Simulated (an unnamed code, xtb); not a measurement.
## Redistribution: C2H2O + C4H10S → C2H2S + C4H10O

Species: C2H2O (ethynol) `C#CO`, singlet; C4H10S (isobutyl mercaptan) `CC(C)CS`, singlet; C2H2S (ethynethiol) `C#CS`, singlet; C4H10O (2-methyl-1-propanol) `CC(C)CO`, singlet. The partners trade OH for SH; both sit on C, so the bond types are kept.

Shapes, held fixed at every level: PBE0-D4/def2-TZVP. Flexible molecules stand in one conformer, not always the lowest. Programs: unnamed code, xtb 6.7.1. Electronic energies: no zero-point or thermal term.

| level | kind | ΔE (kJ/mol) | less CCSD(T)/CBS estimate | core time (sum over the molecules) |
| --- | --- | --- | --- | --- |
| GFN1-xTB | semi-empirical | -7.7 | +15.5 | – |
| HF/def2-TZVPP | Hartree–Fock | -22.5 | +0.7 | – |
| r2SCAN-D4/def2-TZVPP | meta-GGA | -22.2 | +1.0 | 37 s |
| B3LYP-D4/def2-TZVPP | global hybrid | -21.0 | +2.2 | 43 s |
| wB97M-V/def2-TZVPP | range-separated hybrid | -19.3 | +3.9 | 82 s |
| B2PLYP/def2-TZVPP | double hybrid | -24.7 | -1.5 | 53 s |
| CCSD/def2-TZVPP | coupled cluster or CI | -23.8 | -0.6 | – |
| CCSD(T)/CBS estimate | coupled cluster or CI | -23.2 | 0.0 | 34 min |

The highest level, CCSD(T)/CBS estimate, gives ΔE = -23.2 kJ/mol; the levels span -24.7 to -7.7. The column of differences is taken from that level and isn't an error. No measured value is set beside it here. The CBS estimate extrapolates MP2 from def2-TZVPP and def2-QZVPP and adds CCSD(T) − MP2 in the triple-zeta set, cores frozen. Core time is wall time times threads, on shared x86 and Arm servers, and rough.

Timing: CCSD(T)/def2-TZVPP single point in the unnamed code (4 runs, 5 to 15 atoms), 2.7 s to 16 min each on 2 to 4 threads. Some hosts were shared, so the times are rough. The unnamed code was a development build.
